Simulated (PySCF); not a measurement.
Consider cyanoethyl, `C[CH]C#N` (C3H4N•, doublet). Non-hydrogen atoms are numbered in `[CH3:1][CH:2][C:3]#[N:4]`.

Energies: ωB97X-D3(BJ)/ma-def2-TZVP (PySCF, density fitting, integration grid level 2) on PBE0-D3(BJ)/ma-def2-SVP structures. The prefix ma- adds one diffuse s and one diffuse p function on all atoms but H. ωB97X-D3(BJ) is ωB97X-V with D3(BJ) in place of VV10. Thermal corrections: PBE0-D3(BJ)/ma-def2-SVP frequencies, unscaled, ideal gas at 298.15 K and 1 bar, quasi-RRHO entropy.

Question: What are the vertical and the adiabatic electron affinity for forming the singlet anion?

Answer: 1.17 eV vertical and 1.25 eV adiabatic, the latter with zero-point energy.

Question: What reduction potential follows in water (IEF-PCM), given that Fc+/Fc comes at 4.52 V absolute with this functional and basis?

Answer: In the gas phase −ΔG of reduction is 1.229 eV, and solvation is -26.1 kJ/mol for the parent and -257.5 kJ/mol for the product, so the absolute potential is 3.63 V, or -0.89 V against Fc+/Fc. Fc+/Fc in water, 4.52 V, is ωB97X-D3(BJ)/ma-def2-TZVP on PBE0-D3(BJ)/def2-SVP structures with GFN2-xTB thermal terms. Benchmark calculations put it near 5.0 V in acetonitrile and DMSO, so it is about 0.5 V low, and the value against it can read up to that much too high. The solvent is electrostatics only, on gas-phase structures; the absolute scale refers to an electron at rest in vacuum.

Run time: the PySCF run behind this (8 atoms in its input) needed 3.2 min (wall time) on one thread of Intel Xeon 6975P-C, with a peak memory of 0.59 GiB. The host was shared with other jobs.
